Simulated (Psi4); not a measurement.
# One shape, several levels: C3H4N2 (SMILES c1c[nH]cn1)

Aim: a comparison of 3 runs (HF/STO-3G, HSE06/def2-SVP, TPSSh/def2-SVP) of C3H4N2. The job is set up through a Python script.

The results are computed with Psi4 1.11.

1 further run of the same task is left out (set aside as unsound or not needed). Runs told in other sessions of the task aren't counted.

## 1. The structure to begin with

The species is C3H4N2 (9 atoms), meant as a singlet with charge 0. SMILES: `c1c[nH]cn1`. The C2–H7 distance was set to 1.400 Å, away from the relaxed value.

Bond lengths: C1–C2 1.365 Å, C2–N3 1.369 Å, N3–C4 1.355 Å, C1–N5 1.368 Å, C4–N5 1.307 Å, C1–H6 1.079 Å, N3–H8 1.004 Å, C4–H9 1.080 Å. Some angles: C1–C2–N3 105.1°, C2–C1–N5 110.6°, C2–N3–C4 107.4°, N3–C4–N5 111.6°, C1–N5–C4 105.4°, C2–C1–H6 127.8°, N5–C1–H6 121.6°, C2–N3–H8 126.2°, C4–N3–H8 126.4°, N3–C4–H9 122.5°. A long bond or contact: C2–H7 1.400 Å.

## 2. A single-point energy at HF/STO-3G (run 1)

calc.py

```python
import psi4

psi4.set_memory(2200000000)
psi4.set_num_threads(1)
psi4.core.set_output_file('c3h4n2.out', False)

mol = psi4.geometry("""
0 1
C     -0.235864     1.210060    -0.258763
C      0.471106     0.066530    -0.496653
N     -0.033924    -0.853240     0.382047
C     -1.005234    -0.236830     1.098517
N     -1.152414     1.009890     0.736397
H     -0.134354     2.165350    -0.749813
H      1.499340    -0.241150    -1.395890
H      0.261976    -1.808370     0.476957
H     -1.568804    -0.744240     1.867247
symmetry c1
""")

psi4.set_options({
    'basis': 'STO-3G',
    'puream': True,
    'e_convergence': 1e-09,
    'd_convergence': 1e-08,
    'scf_type': 'pk',
})

e_tot, wfn = psi4.energy('hf', return_wfn=True)
psi4.oeprop(wfn, 'MULLIKEN_CHARGES', 'WIBERG_LOWDIN_INDICES', 'MAYER_INDICES')
print(f'total energy {e_tot:.8f} hartree = {e_tot * 27.211386:.5f} eV')
```

Command:

```console
$ python calc.py
```

c3h4n2.out:

```text
[...]
  Running in c1 symmetry.
[...]
  Nuclear repulsion =  162.854027649755665
[...]
  Multiplicity = 1
[...]
  Nalpha       = 18
  Nbeta        = 18
[...]
    Number of basis functions: 29
[...]
   @RHF iter   1:  -221.84877748112240   -2.88277e+00   1.14830e-02 ADIIS/DIIS
[...]
   @RHF iter  13:  -221.92651176736732   -8.52651e-14   4.50296e-09 DIIS
[...]
    Orbital Energies [Eh]
    ---------------------
    Doubly Occupied:
       1A    -15.432329     2A    -15.305097     3A    -11.089914
       4A    -11.066309     5A    -11.023961     6A     -1.290100
       7A     -1.108832     8A     -0.941501     9A     -0.768885
      10A     -0.734565    11A     -0.676173    12A     -0.555798
      13A     -0.544602    14A     -0.507287    15A     -0.478501
      16A     -0.342577    17A     -0.328658    18A     -0.264019
[...]
  @RHF Final Energy:  -221.92651176736732
   => Energetics <=
    Nuclear Repulsion Energy =            162.8540276497556647
    One-Electron Energy =                -624.6428660218729192
    Two-Electron Energy =                 239.8623266047499385
    Total Energy =                       -221.9265117673673160
[...]
 Multipole Moments:
 ------------------------------------------------------------------------------------
     Multipole            Electronic (a.u.)      Nuclear  (a.u.)        Total (a.u.)
 ------------------------------------------------------------------------------------
 L = 1.  Multiply by 2.5417464519 to convert [e a0] to [Debye]
 Dipole X            :         -0.7441394            1.4773806            0.7332413
 Dipole Y            :          0.1106282           -1.3620403           -1.2514121
 Dipole Z            :          0.6965352           -0.9165905           -0.2200553
 Magnitude           :                                                    1.4670035
[...]
```

On the terminal:

```text
total energy -221.92651177 hartree = -6038.92798 eV
```

It took 1.2 s on 1 thread of Intel Xeon 6975P-C (Granite Rapids), shared host; peak memory 0.18 GiB.

## 3. A single-point energy at HSE06/def2-SVP (run 2)

calc.py

```python
import psi4

psi4.set_memory('2200 MB')
psi4.set_num_threads(1)
psi4.set_output_file('run.log', False)

mol = psi4.geometry("""
0 1
C     -0.44571836     2.28668199    -0.48899120
C      0.89026132     0.12572348    -0.93853815
N     -0.06410707    -1.61238992     0.72196420
C     -1.89961695    -0.44754384     2.07589627
N     -2.17774684     1.90841552     1.39158865
H     -0.25389226     4.09191846    -1.41694121
H      2.83334197    -0.45570745    -2.63784980
H      0.49506289    -3.41732403     0.90131810
H     -2.96460990    -1.40640977     3.52858544
units au
symmetry c1
""")

psi4.set_options({
    'puream': True,
    'e_convergence': 1e-09,
    'd_convergence': 1e-08,
    'scf_type': 'pk',
    'dft_radial_points': 99,
    'dft_spherical_points': 590,
})

energy_value, wavefunction = psi4.energy('hse06/def2-SVP', molecule=mol, return_wfn=True)
psi4.oeprop(wavefunction, 'DIPOLE', 'MULLIKEN_CHARGES', 'MAYER_INDICES', title='HSE06')
print(f'hse06/def2-SVP energy: {energy_value:.10f} Eh')
```

Command:

```console
$ python calc.py
```

run.log:

```text
[...]
  Running in c1 symmetry.
[...]
  Nuclear repulsion =  162.854027723345979
[...]
  Multiplicity = 1
[...]
  Nalpha       = 18
  Nbeta        = 18
[...]
    Number of basis functions: 90
[...]
   @RKS iter   1:  -225.49234711624459    1.62732e-01   7.84685e-03 DIIS/ADIIS
[...]
   @RKS iter  12:  -225.77604078333121   -1.97815e-11   7.54267e-09 DIIS
[...]
  @RKS Final Energy:  -225.77604078333121
   => Energetics <=
    Nuclear Repulsion Energy =            162.8540277233459790
    One-Electron Energy =                -626.9208780749577272
    Two-Electron Energy =                 262.5794625331464545
    DFT Exchange-Correlation Energy =     -24.2886529648659071
    Empirical Dispersion Energy =           0.0000000000000000
    VV10 Nonlocal Energy =                  0.0000000000000000
    Total Energy =                       -225.7760407833311831
[...]
 Multipole Moments:
 ------------------------------------------------------------------------------------
     Multipole            Electronic (a.u.)      Nuclear  (a.u.)        Total (a.u.)
 ------------------------------------------------------------------------------------
 L = 1.  Multiply by 2.5417464519 to convert [e a0] to [Debye]
 Dipole X            :         -0.7839317            1.4773806            0.6934490
 Dipole Y            :          0.0740059           -1.3620403           -1.2880344
 Dipole Z            :          0.7511288           -0.9165905           -0.1654617
 Magnitude           :                                                    1.4721690
[...]
```

The script printed:

```text
hse06/def2-SVP energy: -225.7760407833 Eh
```

Wall time 30 s (1 thread of Intel Xeon 6975P-C (Granite Rapids), shared host); peak memory 0.99 GiB.

## 4. Energy and forces at TPSSh/def2-SVP (run 3)

run.py

```python
import psi4

psi4.set_memory(2200000000)
psi4.set_num_threads(1)
psi4.core.set_output_file('run.log', False)

mol = psi4.geometry("""
0 1
C     -0.44571836     2.28668199    -0.48899120
C      0.89026132     0.12572348    -0.93853815
N     -0.06410707    -1.61238992     0.72196420
C     -1.89961695    -0.44754384     2.07589627
N     -2.17774684     1.90841552     1.39158865
H     -0.25389226     4.09191846    -1.41694121
H      2.83334197    -0.45570745    -2.63784980
H      0.49506289    -3.41732403     0.90131810
H     -2.96460990    -1.40640977     3.52858544
units au
symmetry c1
""")

options = {'basis': 'def2-SVP', 'puream': True, 'e_convergence': 1e-09, 'd_convergence': 1e-08, 'scf_type': 'pk', 'dft_radial_points': 99, 'dft_spherical_points': 590}
psi4.set_options(options)

E, wfn = psi4.gradient('tpssh', molecule=mol, return_wfn=True)
print('gradient / Eh bohr^-1')
print(E.np.round(6))
print(f'energy = {wfn.energy():.10f} Eh')
```

Command:

```console
$ python run.py
```

run.log:

```text
[...]
  Running in c1 symmetry.
[...]
  Nuclear repulsion =  162.854027723345979
[...]
  Multiplicity = 1
[...]
  Nalpha       = 18
  Nbeta        = 18
[...]
    Number of basis functions: 90
[...]
   @RKS iter   1:  -225.71947691085526    1.59696e-01   8.28029e-03 ADIIS/DIIS
[...]
   @RKS iter  12:  -226.03300020570151   -1.68541e-11   5.90682e-09 DIIS
[...]
  @RKS Final Energy:  -226.03300020570151
   => Energetics <=
    Nuclear Repulsion Energy =            162.8540277233459790
    One-Electron Energy =                -626.9739735601469874
    Two-Electron Energy =                 266.6111043104981491
    DFT Exchange-Correlation Energy =     -28.5241586793986777
    Empirical Dispersion Energy =           0.0000000000000000
    VV10 Nonlocal Energy =                  0.0000000000000000
    Total Energy =                       -226.0330002057015122
[...]
  -Total Gradient:
     Atom            X                  Y                   Z
    ------   -----------------  -----------------  -----------------
       1        0.000893836963    -0.009578702557     0.003017849069
       2       -0.074259005680     0.024146897499     0.064157630855
       3       -0.005537485060     0.007477514909     0.002467239673
       4        0.002897865871     0.001396762063    -0.003457989789
       5        0.004553561660    -0.008998967576    -0.000864493624
       6       -0.000708108883    -0.006341363398     0.003293348387
       7        0.071599343560    -0.020451795738    -0.063014590106
       8       -0.002992004707     0.008512477362    -0.000491944637
       9        0.003554597572     0.003838349663    -0.005110121091
[...]
```

On the terminal:

```text
gradient / Eh bohr^-1
[[ 0.000894 -0.009579  0.003018]
 [-0.074259  0.024147  0.064158]
 [-0.005537  0.007478  0.002467]
 [ 0.002898  0.001397 -0.003458]
 [ 0.004554 -0.008999 -0.000864]
 [-0.000708 -0.006341  0.003293]
 [ 0.071599 -0.020452 -0.063015]
 [-0.002992  0.008512 -0.000492]
 [ 0.003555  0.003838 -0.00511 ]]
energy = -226.0330002057 Eh
```

Run time: 37 s. Hardware: 1 thread of Intel Xeon 6975P-C (Granite Rapids), shared host; peak memory 1.3 GiB.

## 5. All runs side by side

| run | level | properties | integration grid | energy (Eh) | dipole moment (D) | HOMO energy (eV) | LUMO energy (eV) | wall time |
| --- | --- | --- | --- | --- | --- | --- | --- | --- |
| 1 | HF/STO-3G | (mulliken, wiberg, mayer) | – | -221.926512 | 3.73 | -7.18 | 8.44 | 1.2 s |
| 2 | HSE06/def2-SVP | (dipole, mulliken, mayer) | 99 radial × 590 angular | -225.776041 | 3.74 | -6.26 | 0.37 | 30 s |
| 3 | TPSSh/def2-SVP | – | 99 radial × 590 angular | -226.033000 | 3.67 | -6.02 | 0.39 | 37 s |

## 6. Results

```
                       quantity          value
            run 3: total energy  -226.03300 Eh
           run 3: dipole moment         3.67 D
             run 3: HOMO energy       -6.02 eV
             run 3: LUMO energy        0.39 eV
           run 3: HOMO–LUMO gap        6.41 eV
run 3: largest force on an atom     5.197 eV/Å
```

What this shows: The dipole moment (its size) runs from 3.67 D (TPSSh/def2-SVP) to 3.74 D (HSE06/def2-SVP). The HOMO–LUMO gap runs from 6.41 eV (TPSSh/def2-SVP) to 15.63 eV (HF/STO-3G). The two ends differ in method and basis. Totals of different functionals can't be ranked against each other. In run 1 the basis is minimal, so the values are rough. All runs together took 68 s, the longest 37 s.
